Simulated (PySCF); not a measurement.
# How the cohesive energy of zinc-blende AlN (metastable phase) moves with the method

No measured value is used here.

Q: Put these levels in order of the cohesive energy that they give for zinc-blende AlN (metastable phase), smallest first: CCSD (PySCF), CCSD(T) (PySCF), Hartree–Fock (PySCF), MP2 (PySCF), PBE (PySCF).

A: Hartree–Fock (3.99 eV/atom), PBE (5.72 eV/atom), CCSD (5.84 eV/atom), CCSD(T) (5.98 eV/atom), MP2 (6.24 eV/atom)

Unless a cell is named, each level is at its own relaxed cell (PBE 10.70, Hartree–Fock 10.36, MP2 10.56, CCSD 10.46, CCSD(T) 10.53 Å³/atom).

The cohesive energies from MP2, CCSD and CCSD(T) carry a rough bar of at least 0.12 eV/atom, so the order of PBE and CCSD isn't settled, and CCSD and CCSD(T) lie apart by little more than one bar. Each level is taken at its own relaxed cell.
